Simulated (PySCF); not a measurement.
Compound: C4H8F2.
SMILES with atom numbers: `[CH3:1][C@@H:2]([F:3])[C@@H:4]([CH3:5])[F:6]`

Geometry (PBE0-D3(BJ)/def2-SVP, Å), atoms numbered from 1 in this order:
```
atom  x, y, z in Å
C1     1.9123   -0.0609    0.1518
C2     0.4742    0.3522    0.3478
F3     0.3427    1.6868    0.0123
C4    -0.5054   -0.4728   -0.4699
C5    -1.9047    0.0913   -0.4804
F6    -0.0521   -0.5628   -1.7724
H7     2.1797    0.0284   -0.9097
H8     2.5760    0.5814    0.7466
H9     2.0620   -1.1050    0.4640
H10    0.1806    0.2536    1.4096
H11   -0.5001   -1.4968   -0.0516
H12   -2.3206    0.1194    0.5375
H13   -1.8869    1.1139   -0.8804
H14   -2.5573   -0.5303   -1.1086
```

The computed photoelectron lines, unassigned: C 1s: 291.00 (area 2), 293.18 (area 2) eV; F 1s: 692.30 eV.

Method: delta-SCF UKS SCAN, pcX-2 on the ionised atom, pcseg-1 elsewhere, spin-free X2C (PySCF). Isolated species at its PBE0-D3(BJ)/def2-SVP geometry (one conformer only).

(1) Which carbon gives which C 1s line?

Results:

(1) 291.00 eV: C1/C5 (methyl carbon); 293.18 eV: C2/C4 (sp3 C–F carbon). The listed C 1s values span 2.18 eV, from C1/C5 (bonded to C and 3 H) to C2/C4 (bonded to F, 2 C and H).

Bonded neighbours of each site: C1/C5: C and 3 H; C2/C4: F, 2 C and H; F3/F6: C.

Task: Which photon energy gives electrons from C 1s of C2/C4 a kinetic energy of 100 eV, and what is their de Broglie wavelength?

Result: hν = 293.18 + 100 = 393.18 eV, recoil neglected; λ = 12.264 Å/√(E/eV) = 1.23 Å.

The first atom of each set that the bonding makes equivalent was ionised and stands for the set.

On one thread of an Arm Neoverse V1 (shared host), this took 21 s of wall time and 0.57 GiB of memory at its peak.
